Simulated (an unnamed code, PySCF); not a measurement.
Stretching the B1–H2 bond in BH3 (SMILES B) (multiplicity 1 held, fragments rigid). Energies count from the point at 1.189 Å.
Geometry at that point (charge 0, multiplicity 1):
```json
[
 {"atom": "B", "x (Å)": "0.0000", "y (Å)": "0.0000", "z (Å)": "0.0000"},
 {"atom": "H", "x (Å)": "-0.1273", "y (Å)": "1.1826", "z (Å)": "-0.0014"},
 {"atom": "H", "x (Å)": "-0.9604", "y (Å)": "-0.7015", "z (Å)": "-0.0150"},
 {"atom": "H", "x (Å)": "1.0877", "y (Å)": "-0.4811", "z (Å)": "0.0164"}
]
```

R- and RO- levels are restricted; in cc, def2 and unpolarised 6-31G sets they are followed outwards from rest. U- levels take the lowest unrestricted solution at each point, which mixes spins at long bonds. Levels need not reach the same state.

Correlated levels freeze the cores. Rows in 3-21G, 6-31G* carry no dispersion term and start afresh at each structure (6-31G* with six Cartesian d functions).

Run with the unnamed code; PySCF for 3-21G rows, 6-31G* rows. Each number belongs to the level named beside it.

Task: One of these levels gives 447.8 kJ/mol for the energy at R = 3.806 Å. Name it.
A. R-BP86/6-31G*
B. R-MP2/cc-pVTZ
C. U-PBE/cc-pVTZ
D. R-HF/3-21G

Result: C, U-PBE/cc-pVTZ. The others give 780.7 (R-HF/3-21G), 563.1 (R-BP86/6-31G*), 617.9 (R-MP2/cc-pVTZ)

Doubts at one or more of the structures used: a restricted determinant that unrestricted orbitals would lower (R-HF/3-21G, R-BP86/6-31G*, R-MP2/cc-pVTZ); a spin-contaminated determinant (U-PBE/cc-pVTZ).
